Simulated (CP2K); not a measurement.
# C4H8O (2-butanone): B3LYP/6-31G(d) (spherical functions)

What is the energy change on altering one bond length of C4H8O (2-butanone) at B3LYP/6-31G* (spherical functions)? 

Program for the calculation: CP2K 2026.2.

## 1. The structure to begin with

C4H8O: 13 atoms, total charge 0, spin state singlet. As SMILES, `CCC(C)=O`. Geometry: relaxed at PBE0-D4/def2-TZVP. This is one conformer, not always the lowest.

Bond lengths: C1–C2 1.527 Å, C2–C3 1.512 Å, C3–C4 1.505 Å, C3–O5 1.206 Å, C1–H6 1.091 Å, C1–H7 1.092 Å, C1–H8 1.093 Å, C2–H9 1.094 Å, C2–H10 1.092 Å, C4–H11 1.093 Å, C4–H12 1.095 Å, C4–H13 1.088 Å. Some angles: C1–C2–C3 110.3°, C2–C3–C4 116.7°, C2–C3–O5 121.3°, C4–C3–O5 121.9°, C1–C2–H9 109.9°, C1–C2–H10 110.0°, C3–C2–H9 110.1°, C3–C2–H10 107.8°, C2–C1–H6 110.6°, C2–C1–H7 110.5°.

## 2. The energy at B3LYP/6-31G(d) (spherical functions)

The input, mol.inp:

```
&GLOBAL
  PROJECT mol
  RUN_TYPE ENERGY
  PRINT_LEVEL MEDIUM
&END GLOBAL

&FORCE_EVAL
  METHOD Quickstep
  &DFT
    BASIS_SET_FILE_NAME ./6_31gs.basis
    POTENTIAL_FILE_NAME POTENTIAL
    CHARGE 0
    MULTIPLICITY 1
    &QS
      METHOD GAPW
      EPS_DEFAULT 1.0E-10
    &END QS
    # real-space grids
    &MGRID
      CUTOFF 280
      REL_CUTOFF 50
      NGRIDS 4
    &END MGRID
    # cluster boundary conditions
    &POISSON
      PERIODIC NONE
      POISSON_SOLVER MULTIPOLE
    &END POISSON
    &SCF
      SCF_GUESS ATOMIC
      EPS_SCF 1.0E-07
      MAX_SCF 80
      ADDED_MOS 3
      &DIAGONALIZATION
        ALGORITHM STANDARD
      &END DIAGONALIZATION
      &MIXING
        METHOD DIRECT_P_MIXING
        ALPHA 0.4
      &END MIXING
    &END SCF
    # functional
    &XC
      &XC_FUNCTIONAL
        &HYB_GGA_XC_B3LYP
        &END HYB_GGA_XC_B3LYP
      &END XC_FUNCTIONAL
      &HF
        FRACTION 0.2
        &SCREENING
          EPS_SCHWARZ 1.0E-10
          SCREEN_ON_INITIAL_P F
        &END SCREENING
        &INTERACTION_POTENTIAL
          POTENTIAL_TYPE COULOMB
        &END INTERACTION_POTENTIAL
        &MEMORY
          MAX_MEMORY 1050
        &END MEMORY
      &END HF
    &END XC
    # extra output
    &PRINT
      &MOMENTS
        PERIODIC F
        REFERENCE COM
        MAX_MOMENT 1
      &END MOMENTS
      &MO ON
        ENERGIES T
        OCCUPATION_NUMBERS T
        NDIGITS 6
        &EACH
          QS_SCF 0
        &END EACH
        ADD_LAST NUMERIC
      &END MO
      &LOWDIN ON
      &END LOWDIN
      &HIRSHFELD OFF
      &END HIRSHFELD
    &END PRINT
  &END DFT
  &SUBSYS
    &CELL
      ABC [angstrom] 10.6 11.3 9.9
      PERIODIC NONE
    &END CELL
    &COORD
      UNIT bohr
      C     -2.1648702     2.1327449    -0.8277000
      C      0.1965315     1.6376367     0.7562684
      C      1.7340127    -0.4796125    -0.3904174
      C      1.0977419    -3.1223945     0.4472982
      O      3.3616338    -0.0621720    -1.9309222
      H     -3.2688483     3.6779740    -0.0230547
      H     -1.6463294     2.6484512    -2.7565435
      H     -3.3860113     0.4695969    -0.9159503
      H     -0.3433632     1.1572683     2.6934266
      H      1.3819567     3.3251621     0.8001100
      H     -0.9444851    -3.4324985     0.4363378
      H      1.7287215    -3.3773185     2.4008970
      H      2.0361799    -4.5017056    -0.7555125
    &END COORD
    &TOPOLOGY
      &CENTER_COORDINATES
      &END CENTER_COORDINATES
    &END TOPOLOGY
    &KIND C
      BASIS_SET 6-31Gs
      POTENTIAL ALL
      LEBEDEV_GRID 194
      RADIAL_GRID 100
    &END KIND
    &KIND O
      BASIS_SET 6-31Gs
      POTENTIAL ALL
      LEBEDEV_GRID 194
      RADIAL_GRID 100
    &END KIND
    &KIND H
      BASIS_SET 6-31Gs
      POTENTIAL ALL
      LEBEDEV_GRID 194
      RADIAL_GRID 100
    &END KIND
  &END SUBSYS
&END FORCE_EVAL
```

The run is started by

```bash
$ OMP_NUM_THREADS=1 cp2k.psmp -i mol.inp -o mol.out
```

Output:

```text
CP2K| version string:                                       CP2K version 2026.2
 CP2K| Input file name                                                   mol.inp

 GLOBAL| Basis set file name                                      ./6_31gs.basis
 GLOBAL| Potential file name                                           POTENTIAL
 GLOBAL| Coordinate file name                                      __STD_INPUT__
 GLOBAL| Method name                                                        CP2K
 GLOBAL| Project name                                                        mol
 GLOBAL| Run type                                                         ENERGY
 GLOBAL| FFT library                                                       FFTW3
 GLOBAL| Diagonalization library                                       ScaLAPACK
 GLOBAL| Global print level                                               MEDIUM
 GLOBAL| Total number of message passing processes                             1
 GLOBAL| Number of threads for this process                                    1
 GLOBAL| CPU model name                                                  UNKNOWN

 CELL| Volume [angstrom^3]:                                          1185.822000
 CELL| Vector a [angstrom]:      10.600     0.000     0.000   |a| =    10.600000
 CELL| Vector b [angstrom]:       0.000    11.300     0.000   |b| =    11.300000
 CELL| Vector c [angstrom]:       0.000     0.000     9.900   |c| =     9.900000
 CELL| Angle (b,c), alpha [degree]:                                    90.000000
 CELL| Angle (a,c), beta  [degree]:                                    90.000000
 CELL| Angle (a,b), gamma [degree]:                                    90.000000
 CELL| Numerically orthorhombic:                                             YES
 CELL| Periodicity                                                          NONE

 GENERATE|  Preliminary Number of Bonds generated:                             0
 GENERATE|  Achieved consistency in connectivity generation.

 PW_GRID| Information for grid number                                          1
 PW_GRID| Cutoff [a.u.]                                                     24.9
 PW_GRID| spherical cutoff:                                                   NO
 PW_GRID|   Bounds   1              0      49                Points:          50
 PW_GRID|   Bounds   2              0      49                Points:          50
 PW_GRID|   Bounds   3              0      49                Points:          50
 PW_GRID| Volume element (a.u.^3)  0.6402E-01     Volume (a.u.^3)      8002.3236
 PW_GRID| Grid span                                                    HALFSPACE

 DFT| Spin restricted Kohn-Sham (RKS) calculation                            RKS
 DFT| Multiplicity                                                             1
 DFT| Number of spin states                                                    1
 DFT| Charge                                                                   0
 DFT| Self-interaction correction (SIC)                                       NO
 DFT| Cutoffs: density                                              1.000000E-10
 DFT|          gradient                                             1.000000E-10
 DFT|          tau                                                  1.000000E-10
 DFT|          cutoff_smoothing_range                               0.000000E+00
 DFT| XC density smoothing                                                  NONE
 DFT| XC derivatives                                                          PW

 FUNCTIONAL| HYB_GGA_XC_B3LYP:
 FUNCTIONAL| {scale=1.000, spin-unpolarized}

[... 215 lines left out ...]
  Step     Update method      Time    Convergence         Total energy    Change
[... 1 line left out ...]
  Decoupling Energy:                                               0.0000010993
[... 2 lines left out ...]
  Decoupling Energy:                                               0.0001717389
[... 1 line left out ...]
  Decoupling Energy:                                               0.0002059577
[... 1 line left out ...]
  Decoupling Energy:                                               0.0002696651
[... 1 line left out ...]
  Decoupling Energy:                                               0.0002855829
[... 1 line left out ...]
  Decoupling Energy:                                               0.0002992173
[... 1 line left out ...]
  Decoupling Energy:                                               0.0003107375
[... 1 line left out ...]
  Decoupling Energy:                                               0.0003095965
     8 DIIS/Diag.  0.84E-03    1.6     0.00075479      -232.4619556910 -2.40E-06
  Decoupling Energy:                                               0.0003110095
     9 DIIS/Diag.  0.11E-02    1.6     0.00033116      -232.4619561637 -4.73E-07
  Decoupling Energy:                                               0.0003097005
    10 DIIS/Diag.  0.12E-03    1.6     0.00004823      -232.4619566769 -5.13E-07
  Decoupling Energy:                                               0.0003097352
    11 DIIS/Diag.  0.19E-04    1.6     0.00000722      -232.4619566895 -1.26E-08
  Decoupling Energy:                                               0.0003097050
    12 DIIS/Diag.  0.13E-04    1.6     0.00000448      -232.4619566898 -3.62E-10
  Decoupling Energy:                                               0.0003097263
    13 DIIS/Diag.  0.21E-05    1.6     0.00000130      -232.4619566899 -6.35E-11
  Decoupling Energy:                                               0.0003097247
    14 DIIS/Diag.  0.21E-05    1.6     0.00000057      -232.4619566899 -5.71E-12
  Decoupling Energy:                                               0.0003097226
    15 DIIS/Diag.  0.32E-06    1.6     0.00000013      -232.4619566899 -2.53E-12
  Decoupling Energy:                                               0.0003097229
    16 DIIS/Diag.  0.44E-07    1.6     0.00000002      -232.4619566899  3.13E-13

  *** SCF run converged in    16 steps ***

  Electronic density on regular grids:        -30.8583507928        9.1416492072
  Core density on regular grids:               40.0000000000        0.0000000000
  Hard and soft densities (Lebedev):          -67.9617033257      -58.8200538701
  Total Rho_soft + Rho1_hard - Rho1_soft      -40.0000002484
  Total charge density (r-space):              -0.0000002484
  Total Rho_soft + Rho0_soft (g-space):        -0.0000070745

  Overlap energy of the core charge distribution:               0.00000897030672
  Self energy of the core charge distribution:               -200.64489837502853
  Core Hamiltonian energy:                                    -31.45364415353874
  Hartree energy:                                              72.45543575844734
  Exchange-correlation energy:                                -11.50489304053412
  Hartree-Fock Exchange energy:                                -6.36892849027792

  GAPW| Exc from hard and soft atomic rho1:                   -15.46405757354064
  GAPW| local Eh = 1 center integrals:                        -39.48097978573784

  Total energy:                                              -232.46195668990373

 MO| EIGENVALUES AND OCCUPATION NUMBERS
 MO|
 MO|  Index      Eigenvalue [a.u.]        Eigenvalue [eV]             Occupation
 MO|      1             -19.127907            -520.496811               2.000000
 MO|      2             -10.265023            -279.325486               2.000000
 MO|      3             -10.183040            -277.094615               2.000000
[... 19 lines of this table left out ...]
 MO|     23               0.127284               3.463567               0.000000
 MO| Sum:                                                              40.000000
 MO| E(Fermi):           -0.238678 a.u.         -6.494772 eV
 MO| Band gap:            0.231513 a.u.          6.299797 eV

 !-----------------------------------------------------------------------------!
                     Mulliken Population Analysis

 #  Atom  Element  Kind  Atomic population                           Net charge
       1     C        1          6.454741                             -0.454741
       2     C        1          6.326343                             -0.326343
       3     C        1          5.577804                              0.422196
[... 9 lines of this table left out ...]
      13     H        3          0.821827                              0.178173
 # Total charge                             40.000000                 -0.000000

 !-----------------------------------------------------------------------------!

 LOWDIN POPULATION ANALYSIS

 #  Atom  Element  Kind  Atomic population                           Net charge
       1     C        1          6.356023                             -0.356023
       2     C        1          6.262550                             -0.262550
       3     C        1          5.881118                              0.118882
[... 9 lines of this table left out ...]
      13     H        3          0.854026                              0.145974
 # Total charge                             40.000000                 -0.000000

 ELECTRIC/MAGNETIC MOMENTS
  Reference Point [Bohr]             10.85536789     11.10260722      8.98110624
  Charges
    Electronic=    -40.00000000    Core=    40.00000000    Total=     0.00000000
  Dipoles are based on the traditional operator.
  Dipole moment [Debye]
    X= -0.2069054E+01 Y= -0.3708804E+00 Z=  0.1770112E+01  Total=      2.7480601

 ENERGY| Total FORCE_EVAL ( QS ) energy [hartree]           -232.461956689903730

 MEMORY| Estimated peak process memory [MiB]                                 676

 -------------------------------------------------------------------------------
 ----                             MULTIGRID INFO                            ----
 -------------------------------------------------------------------------------
 count for grid        1:           4738          cutoff [a.u.]          140.00
 count for grid        2:            902          cutoff [a.u.]           46.67
 count for grid        3:            207          cutoff [a.u.]           15.56
 count for grid        4:             12          cutoff [a.u.]            5.19
 total gridlevel count  :           5859

 -------------------------------------------------------------------------------
 -                                                                             -
 -                                T I M I N G                                  -
 -                                                                             -
 -------------------------------------------------------------------------------
 SUBROUTINE                       CALLS  ASD         SELF TIME        TOTAL TIME
                                MAXIMUM       AVERAGE  MAXIMUM  AVERAGE  MAXIMUM
 CP2K                                 1  1.0    0.016    0.016   29.480   29.480
 qs_energies                          1  2.0    0.000    0.000   29.138   29.138
 scf_env_do_scf                       1  3.0    0.000    0.000   28.944   28.944
 scf_env_do_scf_inner_loop           16  4.0    0.001    0.001   28.944   28.944
 qs_ks_update_qs_env                 16  5.0    0.000    0.000   27.139   27.139
 rebuild_ks_matrix                   16  6.0    0.000    0.000   27.138   27.138
 qs_ks_build_kohn_sham_matrix        16  7.0    0.002    0.002   27.138   27.138
 qs_vxc_create                       16  8.0    0.000    0.000   12.325   12.325
 xc_vxc_pw_create                    16  9.0    0.097    0.097   12.325   12.325
 xc_functional_eval                 432 10.0    0.003    0.003   12.057   12.057
 libxc_lda_eval                     432 11.0   12.049   12.049   12.055   12.055
 xc_rho_set_and_dset_create          16 10.0    0.067    0.067    9.399    9.399
 fft_wrap_pw1pw2                    293 10.3    0.005    0.005    7.238    7.238
 calculate_vxc_atom                  16  8.0    0.454    0.454    6.974    6.974
 fft_wrap_pw1pw2_140                194 11.7    0.062    0.062    6.971    6.971
 -------------------------------------------------------------------------------

 -------------------------------------------------------------------------------
```

Run time: 30 s. Hardware: 1 thread of Arm Neoverse V1, shared host; peak memory 0.66 GiB.

[end of part 1 of 2]
